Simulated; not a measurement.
Input (X2C-CCSD(T)/cc-pVTZ-DK):

Input:
```yaml
crystal:
  periodic: [false, false, false]
  atoms:
    - {symbol: C, position_ang: [0.11024116, 0.06590209, 0.32628565]}
    - {symbol: C, position_ang: [-0.13743074, -0.05229680, 1.54461501]}
    - {symbol: C, position_ang: [0.03000625, -0.00054766, -1.11925553]}
    - {symbol: H, position_ang: [0.00605369, 0.99817219, -1.56053825]}
    - {symbol: H, position_ang: [0.86832098, -0.56246323, -1.53665800]}
    - {symbol: H, position_ang: [-0.89127470, -0.51405474, -1.41267451]}
basis:
  gaussian:
    orbitals: cc-pVTZ-DK
magnetization: {spin_polarized: true, initial_magnetization: 1}
correlation: {method: ccsd_t, electrons: outside_noble_gas}
```

Output:

```
Functional definition: HF
integrals: 0.40 GiB planned
750 factors; integrals over basis functions are off by at most 1.2e-3 eV
mean field: 0.31 GiB planned
mean field evaluation 1: about -3134.6033 eV, gradient 1.6e1 eV
mean field evaluation 2: about -3134.6074 eV, gradient 1.6e1 eV
mean field evaluation 4: about -3136.5939 eV, gradient 2.1e0 eV
mean field evaluation 8: about -3136.7153 eV, gradient 3.5e-1 eV
mean field evaluation 16: about -3134.6013 eV, gradient 1.6e1 eV
mean field evaluation 32: about -3136.7229 eV, gradient 8.1e-3 eV
mean field evaluation 64: about -3136.6314 eV, gradient 9.2e-2 eV
mean field evaluation 96: about -3136.6310 eV, gradient 1.6e-1 eV
mean field evaluation 128: about -3136.6856 eV, gradient 5.8e-1 eV
mean field evaluation 160: about -3136.6316 eV, gradient 6.4e-2 eV
mean field evaluation 192: about -3136.7230 eV, gradient 9.4e-3 eV
mean field evaluation 224: about -3136.6317 eV, gradient 7.3e-4 eV
mean field evaluation 256: about -3136.6235 eV, gradient 7.3e-1 eV
mean field evaluation 288: about -3136.1224 eV, gradient 6.0e-3 eV
mean field evaluation 320: about -3136.6874 eV, gradient 3.4e-1 eV
mean field evaluation 352: about -3136.2777 eV, gradient 3.4e0 eV
mean field -3136.78106787 eV, -115.2745780578 hartree, gradient 1.4e-6 eV, S^2 1.269571; 13 other end points of the search recorded, 0 dependent functions left out
determinant -3136.78106787 eV, -115.2745780578 hartree, with singles and doubles -3149.32918475 eV, -115.7357128475 hartree
determinant -3136.72295970 eV, -115.2724426216 hartree, with singles and doubles -3149.35114092 eV, -115.7365197221 hartree
determinant -3136.63167276 eV, -115.2690878885 hartree, with singles and doubles -3149.21643226 eV, -115.7315692700 hartree
determinant -3136.47199556 eV, -115.2632198599 hartree, with singles and doubles -3149.46473637 eV, -115.7406942776 hartree
determinant -3136.12240241 eV, -115.2503725483 hartree, with singles and doubles -3149.13564948 eV, -115.7286005577 hartree
determinant -3136.78106787 eV, -115.2745780578 hartree, with singles and doubles -3149.27445303 eV, -115.7337014940 hartree
determinant -3136.72295970 eV, -115.2724426216 hartree, with singles and doubles -3149.29381661 eV, -115.7344130923 hartree
determinant -3136.63167276 eV, -115.2690878885 hartree, with singles and doubles -3149.04840433 eV, -115.7253943573 hartree
determinant -3136.47199556 eV, -115.2632198599 hartree, with singles and doubles -3149.31280901 eV, -115.7351110503 hartree
determinant -3136.12240241 eV, -115.2503725483 hartree, with singles and doubles -3148.85281396 eV, -115.7182065438 hartree
3 core orbitals not correlated
reference -3136.47199557 eV, -115.2632198599 hartree; 8, 7 occupied and 121, 122 virtual orbitals, 750 factors
second order -12.07055507 eV of doubles, -0.00000000 eV of singles
coupled cluster: 1.03 GiB planned
cycle   1  -12.84081066 eV  change    2.8e-6 eV  update   8.4e-6
coupled cluster: 1.04 GiB planned
perturbative correction -0.65750115 eV, -0.0241627215 hartree
Total energy: -3149.97030737 eV, -115.7592736693 hartree
Relativity: scalar
```
